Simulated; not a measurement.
We consider rock-salt MgSe, described by LDA (PAW).

Numerical settings: plane-wave cutoff 520 eV, 10×10×10 k mesh, Fermi–Dirac smearing 0.01 eV, scalar-relativistic PAW data made under PBE.

Cell (measured lattice):

```
CELL_PARAMETERS angstrom
      0.00000     2.73000     2.73000
      2.73000     0.00000     2.73000
      2.73000     2.73000     0.00000
ATOMIC_POSITIONS crystal
  Mg 0.00000 0.00000 0.00000
  Se 0.50000 0.50000 0.50000
```

**Question.** Predict the band gap, smallest direct gap on the k points sampled and width of the whole s-p valence band.

**Answer.** 
band gap: 1.65 eV (indirect)
smallest direct gap on the k points sampled: 2.35 eV
width of the whole s-p valence band: 12.97 eV

Note: cell and atoms aren't relaxed at this level (pressure -2.4 GPa).

Spin–orbit coupling is not included.

The result took very roughly 8 core-seconds.
